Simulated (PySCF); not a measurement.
# Removing an electron from `C#CC(C)(F)F`

Species: C4H4F2.
Atom-mapped SMILES: `[CH:1]#[C:2][C:3]([CH3:4])([F:5])[F:6]` (hydrogens: H7 on C1; H8, H9, H10 on C4)

Cartesian coordinates in Å at the PBE0-D3(BJ)/def2-SVP level; atoms count from 1:
```
atom  x, y, z in Å
C1     2.2232    0.6417    0.4369
C2     1.1771    0.1029    0.1637
C3    -0.1212   -0.5190   -0.1474
C4    -1.2836    0.1196    0.5712
F5    -0.0666   -1.8388    0.1708
F6    -0.3299   -0.4520   -1.4881
H7     3.1588    1.1148    0.6752
H8    -1.3602    1.1791    0.2949
H9    -2.2022   -0.4052    0.2748
H10   -1.1463    0.0354    1.6569
```

Level: PBE0/def2-SVPD (PySCF). Frontier orbitals with their largest atomic shares (Löwdin; up to four atoms above 4 %):

| orbital | ε (eV) | main atoms |
| --- | --- | --- |
| HOMO−3 | -11.32 | F5 27 %, F6 27 %, C4 24 %, H10 10 % |
| HOMO−2 | -10.41 | F5 26 %, F6 26 %, C4 18 %, C3 15 % |
| HOMO−1 | -8.80 | C2 43 %, C1 43 % |
| HOMO | -8.73 | ? |
| LUMO | 0.02 | C1 35 %, C2 31 %, C3 9 %, H7 9 % |
| LUMO+1 | 0.19 | C1 35 %, C2 31 %, H7 9 %, C3 8 % |
| LUMO+2 | 0.74 | C4 22 %, C1 22 %, C2 13 %, H10 10 % |

What vertical ionisation energy does ΔSCF give, and how far is −ε(HOMO) from it?

ΔSCF: 11.18 eV (1078 kJ/mol; threshold wavelength 111 nm); ⟨S²⟩ of the doublet left behind is 0.753, against 0.75 for a pure doublet. −ε(HOMO) is 8.73 eV, 2.45 eV below it. For the exact functional −ε(HOMO) would equal the first vertical ionisation energy; PBE0 (global hybrid, 25 % exact exchange) falls short of its own ΔSCF value by 22 %.

On which atoms does the HOMO lie?

C1 (terminal alkyne carbon) 43 %, C2 (alkyne carbon) 42 %, C4 (methyl carbon) 4 %. The HOMO−1 lies 0.07 eV lower.

Shift the occupied levels rigidly so that −ε(HOMO) equals the ΔSCF value. What binding energies result?

The shift is +2.45 eV: HOMO 11.18, HOMO−1 11.25, HOMO−2 12.86, HOMO−3 13.77 eV. A rigid shift is only a rough guide to the deeper ionisations.

How many of the 10 lowest singlet excitations (vertical TDDFT, same level) lie below the ionisation energy?

All 10; they run from 6.48 to 9.53 eV.

Geometry: PBE0-D3(BJ)/def2-SVP; no solvent, vibrations or thermal averaging.

The run behind these numbers computed excited states and ΔSCF ions as well. Hardware: Arm Neoverse N1, one thread, no GPU, shared host. Cost: 83 s wall, 0.69 GiB resident at most.
